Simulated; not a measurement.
Two isomers of C4H6S: A = `C#CCCS`, B = `C1=CSCC1`.

Computed with an electronic-structure code on PBE0-D4/def2-TZVP structures; ΔE is electronic, products minus reactants. CBS: MP2 limit from def2 TZ/QZ plus the TZ coupled-cluster correction, frozen cores. DFT in def2-TZVPP. Each species was taken in one conformer, which may not be the lowest.

Which isomer does CCSD(T)/CBS put lower? Give the gap. (An estimate is asked.)

Computed: B, by 130.5 kJ/mol.

Give E(B) − E(A) in kJ/mol with B2PLYP, PBE-D4, PBE0-D4, MP2/def2-TZVPP, LDA (SPW92), r2SCAN-D4, BLYP-D4. (Estimate.)

The calculation gave: B2PLYP -125.1, PBE-D4 -148.9, PBE0-D4 -153.3, MP2/def2-TZVPP -129.8, LDA (SPW92) -169.4, r2SCAN-D4 -145.6, BLYP-D4 -124.5. None reverses the order clearly.

Does the order hold for the free energy at 298.15 K (harmonic terms from PBE0-D4)? (Best estimate.)

The program gave: Yes: G(B) − G(A) = -112.1 kJ/mol, for one conformer each.

Largest T1 diagnostic: 0.012.

At CCSD(T), def2-SVP lies +4.4 kJ/mol from the extrapolated value and def2-TZVPP +0.9 kJ/mol. From r2SCAN to r2SCAN0 (25 % exact exchange), in def2-TZVPP and without D4, E(B) − E(A) moves by −3.5 kJ/mol.

Wall-clock times of runs on species here (11 atoms): BLYP-D4/def2-TZVPP single point (2 runs), 2 s each; PBE0-D4/def2-TZVPP single point (2 runs), 2.5 to 2.9 s each; PBE0-D4/def2-TZVP relaxation (2 runs), 22 to 28 s each; PBE0-D4/def2-TZVP vibrational analysis (2 runs), 2.4 to 2.5 min each. They ran on 4 threads (processor not recorded). The program was a development build.
